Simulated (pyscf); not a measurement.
Thermochemistry of product channels of `[O]=[Os](=[O])(=[O])=[O]` + `[CH2]=[CH2]` on the singlet surface, in kcal/mol, from ωB97M-D3(BJ)/def2-TZVP energies (ideal gas, 1 atm, RRHO with modes under 100 cm⁻¹ raised to 100, one conformer, R ln 2 for chiral ones without a mode under 150 cm⁻¹). Optimised with ωB97X-D3(BJ)/def2-SVP in PySCF.

```
products                                 ΔE  ΔH(298 K)  ΔG(900 K)  ΔG(1200 K)
--------------------------------------  ---  ---------  ---------  ----------
`[CH2]=[CH][Os](=[O])(=[O])(=[O])[OH]`  [?]      +28.5      +56.1       +64.2
`[O]=[Os]1(=[O])(=[O])[CH2][CH2][O]1`   [?]       +9.7      +41.1       +51.0
```

**Question.** Complete the blanks.

**Answer.** 
- `[CH2]=[CH][Os](=[O])(=[O])(=[O])[OH]`, ΔE: +27.2
- `[O]=[Os]1(=[O])(=[O])[CH2][CH2][O]1`, ΔE: +7.3

These are energies of the channels, which say nothing of barriers. H₂C=CH–Os(=O)(=O)(=O)–OH lies 63.5 kcal/mol over its isomer cyclic C₂H₄O₄Os (SMILES [O]=[Os]1(=[O])[O]CC[O]1) [singlet] (electronic energy, ωB97M-D3(BJ)/def2-TZVP). cyclic C₂H₄O₄Os (SMILES [O]=[Os]1(=[O])(=[O])[CH2]C[O]1) lies 43.6 kcal/mol over its isomer cyclic C₂H₄O₄Os (SMILES [O]=[Os]1(=[O])[O]CC[O]1) [singlet] (electronic energy, ωB97M-D3(BJ)/def2-TZVP). A restricted solution here is unstable towards spin polarisation, so biradical character is likely and single-reference numbers are less safe. Elements past Kr carry the def2 core potentials, without spin-orbit coupling.
